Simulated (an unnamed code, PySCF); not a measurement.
Cohesive energy (eV/atom) of solids drawn from the class of elemental solids other than molecular ones, at two levels: PBE (unnamed code, PySCF; the runs differ in potentials, basis or settings), and B3LYP (VWN-RPA form) (PAW; the unnamed code).

```
solid                        PBE  B3LYP (VWN-RPA form)
--------------------------  ----  --------------------
hcp Mg                      1.50                  0.82
hcp Zn                      1.11                  0.49
white tin (β-Sn)            3.13                  2.53
body-centred tetragonal In  2.32                  1.73
bcc Cs                      0.71                  0.41
bcc K                       0.87                  0.56
fcc Ca                      1.91                     ?
fcc Sr                      1.61                  0.90
grey tin (α-Sn)             3.17                  2.80
diamond-structure Si        4.49                  4.09
```

Q: Estimate the withheld B3LYP (VWN-RPA form) value from the other rows.

A: One way: carry over the typical difference. The differences B3LYP (VWN-RPA form) − PBE of the other rows, in order: -0.71, -0.68, -0.62, -0.60, -0.59, -0.40, -0.37, -0.31, -0.30; median -0.59. fcc Ca: 1.91 + (-0.59) = 1.32 eV/atom; the run gives 1.16 eV/atom. The differences spread from -0.71 to -0.30, so such an estimate is rough. fcc Ca lies outside that spread.

Of 10 rows, B3LYP (VWN-RPA form) is the larger in 0 and the smaller in 10.

The unnamed code's runs of these crystals have no spin polarisation.

Spin–orbit coupling is left out, also for the solids with elements from indium on (white tin (β-Sn), body-centred tetragonal In, bcc Cs, grey tin (α-Sn)); its size isn't shown.

Exact exchange on metals is sensitive to the k mesh.

Free atoms are spin-polarised, in the lowest state found; at levels without +SOC their spin–orbit coupling is left out. The solid named is at each level's own relaxed cell; a reference phase can be a single point on another level's cell. The unnamed code's density-functional and Hartree–Fock values are scalar-relativistic unless marked +SOC, with PAW data made under PBE.
